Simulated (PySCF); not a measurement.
CH3F, charge -1, doublet, at the geometry of the source list (a state made from the parent by changing its charge; the spin is typed, not shown lowest) (in this run its highest filled SCF level lies above zero, so its values depend strongly on the basis, on diffuse functions most of all). Base run: PySCF with HF/def2-SV(P).

PySCF was given this input:
```python
from pyscf import gto, scf

mol = gto.M(
    atom='''
C    -0.06860000    0.01030000    0.00720000
F     1.27240000   -0.19110000   -0.13290000
H    -0.32610000   -0.14440000    1.05580000
H    -0.29090000    1.03300000   -0.30030000
H    -0.58680000   -0.70780000   -0.62980000
''',
    basis='def2-sv(p)',
    charge=-1,
    spin=1,
    verbose=4,
)

mf = scf.UHF(mol)
mf.kernel()
mo_i, mo_e, stable_i, stable_e = mf.stability(internal=True, external=True, return_status=True, nroots=6, tol=1e-6)
print('internally stable:', stable_i, ' externally stable:', stable_e)
if not stable_i:
    umf = mf.copy()
    umf.scf_summary = {}
    umf.kernel(umf.make_rdm1(mo_i, mf.mo_occ))
```

The bond that is stretched is that between atoms 4 and 1. A test that says stable can miss a lower solution.

Each row names what was changed in the base input (with any setting that the change needs).

| change | ΔE vs base (eV) | <S^2> | stability test says |
|---|---|---|---|
| base | 0.00 | 0.757 | stable |
| bond × 1.25 | 0.12 | 0.759 | stable |
| bond × 1.5 | 0.02 | 0.761 | stable |
| bond × 1.8 | -0.13 | 0.767 | stable |
| bond × 2.2 | -0.12 | 0.773 | stable |
| bond × 3.0 | 0.06 | 0.761 | stable |

On stretching, the SCF can end on different states; <S^2> shows the spin contamination of each.
